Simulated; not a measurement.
**LiMgH (triplet): inputs that go wrong at scale of all distances = 2.018**

3 inputs are run for LiMgH (triplet) as typed; the log has to tell whether the result can be used and what must change.

Method: the settings change from run to run; program: unnamed code, Gaussian basis.

28 further runs of the same task are left out: 16 for a known fault of the program, 10 that didn't finish, 2 set aside as unsound or not needed. Runs told in other sessions of the task aren't counted.

## (1) The system

The geometry derives from a PBE0/def2-TZVP stationary point (not a proven minimum). All distances are scaled together.

3 atoms, charge 0, spin multiplicity 3.

Atoms are counted from 1 here; the program's logs count them from 0.

No contacts short enough for the rule that draws bonds.

## (2) Try 1

in.yaml

```yaml
crystal:
  periodic: [false, false, false]
  atoms:
    - {symbol: Li, position_ang: [0.000000, -0.277066, 4.410614]}
    - {symbol: Mg, position_ang: [0.000000, -0.007066, -1.328971]}
    - {symbol: H, position_ang: [0.000000, 2.078351, 1.673286]}
basis:
  gaussian: {orbitals: "6-31G*"}
magnetization: {spin_polarized: false, initial_magnetization: 3}
hamiltonian: {xc: {name: r2SCAN}}
correlation: {method: bccd, electrons: outside_noble_gas}
```

On the command line:

```bash
> dft run in.yaml --threads 1 --pin off --events-out ev --progress --plain --max-ram 2393MiB
```

The program printed:

```text
Error: a molecule whose nuclei and cores have a total charge of 16 cannot have a net charge of 0 together with 3 unpaired electrons
```

Run time: 0.03 s. Hardware: 1 thread of Arm Neoverse V2, shared host.

**Diagnosis.** The run was refused. The number of unpaired electrons doesn't fit the electron count. To mend it, make charge and initial_magnetization agree.

## (3) Try 2

in.yaml

```yaml
crystal:
  periodic: [false, false, false]
  atoms:
    - {symbol: Li, position_ang: [0.000000, -0.277066, 4.410614]}
    - {symbol: Mg, position_ang: [0.000000, -0.007066, -1.328971]}
    - {symbol: H, position_ang: [0.000000, 2.078351, 1.673286]}
basis:
  gaussian: {orbitals: "6-31G*"}
magnetization: {spin_polarized: false, initial_magnetization: 2}
hamiltonian: {xc: pbe0}
correlation: {method: sc_nevpt2, electrons: valence, active_space: {window: {electrons: 4, orbitals: 4}}}
```

The command is unchanged.

The program printed:

```text
Error: invalid value for `correlation.active_space`: it starts from restricted Hartree–Fock orbitals; set hamiltonian.xc: hf without magnetization.spin_polarized
```

It took 0.03 s on 1 thread of Arm Neoverse V2, shared host.

Diagnosis: The run was refused. An active space is asked on a functional's orbitals. Fix: start from Hartree-Fock.

## (4) Try 3

in.yaml

```yaml
crystal:
  periodic: [false, false, false]
  atoms:
    - {symbol: Li, position_ang: [0.000000, -0.277066, 4.410614]}
    - {symbol: Mg, position_ang: [0.000000, -0.007066, -1.328971]}
    - {symbol: H, position_ang: [0.000000, 2.078351, 1.673286]}
basis:
  gaussian: {orbitals: STO-3G}
magnetization: {spin_polarized: false, initial_magnetization: 2}
correlation: {method: caspt2, electrons: outside_noble_gas}
```

Launched as before.

The program printed:

```text
Error: YAML parse error: error: line 10 column 23: unknown variant `caspt2`, expected one of mp2, rpa, ccsd, ccsd_t, bccd, bccd_t, ccsdt, ccsdt_q, ccsdt_q_b, ccsdtq, fci, sc_nevpt2, fic_nevpt4_sd, fic_mrcisd_q, fic_mrcisd_q_relaxed
  --> <input>:10:23
   |
 8 |   gaussian: {orbitals: STO-3G}
 9 | magnetization: {spin_polarized: false, initial_magnetization: 2}
10 | correlation: {method: caspt2, electrons: outside_noble_gas}
   |                       ^ unknown variant `caspt2`, expected one of mp2, rpa, ccsd, ccsd_t, bccd, bccd_t, ccsdt, ccsdt_q, ccsdt_q_b, ccsdtq, fci, sc_nevpt2, fic_nevpt4_sd, fic_mrcisd_q, fic_mrcisd_q_relaxed
```

Run time: 0.03 s. Hardware: 1 thread of Arm Neoverse V2, shared host.

What is wrong: The run was refused. The method's name isn't one that the program knows. Cure: name one from the list in the message.

## (5) Summary

```tsv
try	level	ended	cause	time
1	BCCD/6-31G*	refused	the number of unpaired electrons doesn't fit the electron count	0.03 s
2	NEVPT2(4,4)/6-31G*	refused	an active space is asked on a functional's orbitals	0.03 s
3	'caspt2'/STO-3G	refused	the method's name isn't one that the program knows	0.03 s
```

3 refused.
